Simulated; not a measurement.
Born–Oppenheimer molecular dynamics of ClH5NSi (8 atoms, charge 0, multiplicity 2). It starts at the highest image of a converged band, a first-order saddle point between two minima.

Level of theory: UKS PBE0-D4/6-31G*.

```yaml
ensemble: NVE (velocity Verlet)
time_step: 0.5 fs
steps_asked: 200
starting_velocities_drawn_for: 100 K
seed: 5582
```

First frame:

```xyz
8
Properties=species:S:1:pos:R:3
Si -0.132 -0.044 0.006
Cl 0.128 -0.092 2.436
H 1.253 0.132 -0.507
H -0.995 1.142 -0.246
N -0.835 -1.401 -0.791
H -1.823 -1.587 -0.675
H -0.312 -2.266 -0.850
H 0.333 -0.015 3.913
```

Q: What does the run give?

A: The run went to its last step.

```json
{"steps done": "200", "time covered": "100 fs", "mean temperature over the second half": "833 K", "spread of the potential energy over the second half": "17.2 meV per atom", "mean potential energy of the second half above the start": "-71.1 meV per atom"}
```

The conserved energy stayed within 0.056 meV per atom of its start (net change 0.0084 meV per atom), so the integration is sound. The kinetic energy rose, since the run started high on the potential surface and went downhill. It ends in pieces (ClH4NSi + H), so much of that is their flight and rotation, not heat. A run of 0.1 ps of so small a system gives no equilibrium averages.

Q: What happens to the structure?

A: Between its relaxed ends the band would form Cl2–H8 and break Si1–Cl2. These pairs go: Cl2–H8 1.49 → 8.59 Å, Si1–Cl2 2.44 → 2.09 Å. In the last frame they stand as before the step (other bonds may differ from the relaxed reactants and products). It ends as ClH4NSi + H. Pairs count as bonded within 1.25 times the sum of covalent radii (0.12 Å more for H–H). This is one draw of velocities; another would differ in detail.

Q: How do temperature and energy run in time?

A: 
```json
{"time (fs)": "0", "T (K)": "100", "potential energy less start (eV)": "0.000", "conserved less start (meV/atom)": "0.00"}
{"time (fs)": "3", "T (K)": "78", "potential energy less start (eV)": "0.017", "conserved less start (meV/atom)": "0.03"}
{"time (fs)": "6", "T (K)": "65", "potential energy less start (eV)": "0.028", "conserved less start (meV/atom)": "0.03"}
{"time (fs)": "9", "T (K)": "66", "potential energy less start (eV)": "0.027", "conserved less start (meV/atom)": "0.01"}
{"time (fs)": "12", "T (K)": "70", "potential energy less start (eV)": "0.023", "conserved less start (meV/atom)": "0.04"}
{"time (fs)": "15", "T (K)": "123", "potential energy less start (eV)": "-0.017", "conserved less start (meV/atom)": "0.03"}
{"time (fs)": "18", "T (K)": "211", "potential energy less start (eV)": "-0.086", "conserved less start (meV/atom)": "0.02"}
{"time (fs)": "21", "T (K)": "348", "potential energy less start (eV)": "-0.192", "conserved less start (meV/atom)": "0.04"}
{"time (fs)": "24", "T (K)": "534", "potential energy less start (eV)": "-0.336", "conserved less start (meV/atom)": "0.03"}
{"time (fs)": "27", "T (K)": "742", "potential energy less start (eV)": "-0.498", "conserved less start (meV/atom)": "0.00"}
{"time (fs)": "30", "T (K)": "912", "potential energy less start (eV)": "-0.630", "conserved less start (meV/atom)": "0.02"}
{"time (fs)": "33", "T (K)": "1027", "potential energy less start (eV)": "-0.719", "conserved less start (meV/atom)": "0.01"}
{"time (fs)": "36", "T (K)": "1063", "potential energy less start (eV)": "-0.747", "conserved less start (meV/atom)": "-0.02"}
{"time (fs)": "39", "T (K)": "963", "potential energy less start (eV)": "-0.669", "conserved less start (meV/atom)": "0.01"}
{"time (fs)": "42", "T (K)": "800", "potential energy less start (eV)": "-0.543", "conserved less start (meV/atom)": "0.02"}
{"time (fs)": "45", "T (K)": "651", "potential energy less start (eV)": "-0.427", "conserved less start (meV/atom)": "0.03"}
{"time (fs)": "48", "T (K)": "615", "potential energy less start (eV)": "-0.399", "conserved less start (meV/atom)": "0.05"}
{"time (fs)": "51", "T (K)": "745", "potential energy less start (eV)": "-0.500", "conserved less start (meV/atom)": "0.02"}
{"time (fs)": "54", "T (K)": "921", "potential energy less start (eV)": "-0.637", "conserved less start (meV/atom)": "0.00"}
{"time (fs)": "57", "T (K)": "1057", "potential energy less start (eV)": "-0.743", "conserved less start (meV/atom)": "0.01"}
{"time (fs)": "60", "T (K)": "1114", "potential energy less start (eV)": "-0.787", "conserved less start (meV/atom)": "0.01"}
{"time (fs)": "63", "T (K)": "1104", "potential energy less start (eV)": "-0.779", "conserved less start (meV/atom)": "0.01"}
{"time (fs)": "66", "T (K)": "1038", "potential energy less start (eV)": "-0.727", "conserved less start (meV/atom)": "0.01"}
{"time (fs)": "69", "T (K)": "912", "potential energy less start (eV)": "-0.629", "conserved less start (meV/atom)": "0.02"}
{"time (fs)": "72", "T (K)": "769", "potential energy less start (eV)": "-0.519", "conserved less start (meV/atom)": "0.02"}
{"time (fs)": "75", "T (K)": "635", "potential energy less start (eV)": "-0.415", "conserved less start (meV/atom)": "0.03"}
{"time (fs)": "78", "T (K)": "570", "potential energy less start (eV)": "-0.364", "conserved less start (meV/atom)": "0.03"}
{"time (fs)": "81", "T (K)": "575", "potential energy less start (eV)": "-0.368", "conserved less start (meV/atom)": "0.03"}
{"time (fs)": "84", "T (K)": "630", "potential energy less start (eV)": "-0.411", "conserved less start (meV/atom)": "0.02"}
{"time (fs)": "87", "T (K)": "703", "potential energy less start (eV)": "-0.467", "conserved less start (meV/atom)": "0.01"}
{"time (fs)": "90", "T (K)": "750", "potential energy less start (eV)": "-0.504", "conserved less start (meV/atom)": "0.02"}
{"time (fs)": "93", "T (K)": "808", "potential energy less start (eV)": "-0.549", "conserved less start (meV/atom)": "0.02"}
{"time (fs)": "96", "T (K)": "876", "potential energy less start (eV)": "-0.602", "conserved less start (meV/atom)": "0.02"}
{"time (fs)": "99", "T (K)": "960", "potential energy less start (eV)": "-0.667", "conserved less start (meV/atom)": "0.01"}
```

The run took 5 min on 1 thread of AMD EPYC 9R45 96-Core Processor (Zen 5), on a shared host, peak memory 0.18 GiB.
